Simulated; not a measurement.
System: HCl, charge 0, singlet. HCl (SMILES Cl).
B3LYP-D3(BJ)/def2-TZVP minimum from the program:
```
Cl
H 1 1.2820
```
Charge 0, spin multiplicity 1.

Total energies in hartree. UHF or UKS for unpaired electrons; spin-orbit terms are left out. Cores are frozen in correlated methods. No relativity. Where a partner has so few electrons that a lower coupled-cluster level is exact, that level stands in.

```tsv
species	HF/cc-pV(T+d)Z	CCSD(T)/cc-pV(T+d)Z	HF/cc-pV(Q+d)Z	CCSD(T)/cc-pV(Q+d)Z	CCSD(T)/cc-pV(5+d)Z	CCSDT(Q)/cc-pV(5+d)Z
1: HCl (chlorane, SMILES Cl)	-460.10776	-460.33979	-460.11172	-460.36384	-460.37092	-460.37184
2: Cl (doublet)	-459.48556	-459.67356	-459.48916	-459.69449	-459.70060	-459.70154
3: H (doublet)	-0.49981	-0.49981	-0.49995	-0.49995	-0.49999	-0.49999
```

Question: Work out the enthalpy of formation at 298 K (by atomisation, with harmonic B3LYP-D3(BJ) thermal terms and the atoms' measured values of the G2/97 table; no spin-orbit terms) in kcal/mol: take Hartree-Fock from cc-pV(Q+d)Z, extrapolate the CCSD(T) correlation energy as X^-3 (X = 3, 4), and add CCSDT(Q) - CCSD(T) in cc-pV(5+d)Z. The further terms named in the bracket sum to +0.13448 hartree. 1 hartree = 627.51 kcal/mol.

Answer: 
Species 1: correlation (64·(-0.25212) - 27·(-0.23203))/37 = -0.26678; step -0.00092; E1 = -460.11172 + (-0.26678) + (-0.00092) = -460.37942
Species 2: correlation (64·(-0.20533) - 27·(-0.18800))/37 = -0.21798; step -0.00094; E2 = -459.48916 + (-0.21798) + (-0.00094) = -459.70808
Species 3: correlation (64·(0.00000) - 27·(0.00000))/37 = 0.00000; step +0.00000; E3 = -0.49995 + (0.00000) + (+0.00000) = -0.49995
+1·E1 -1·E2 -1·E3 +0.13448 = -0.03691 hartree = -23.2 kcal/mol. Measured: -22.0 kcal/mol, -92.2 kJ/mol (Active Thermochemical Tables 1.112 (ions: stationary electron), as tabulated in the package chemicals); atomic spin-orbit terms, which the calculations lack, would raise the computed values. The composite differs from it by -1.1 kcal/mol; core, relativistic and spin-orbit terms are not in it.
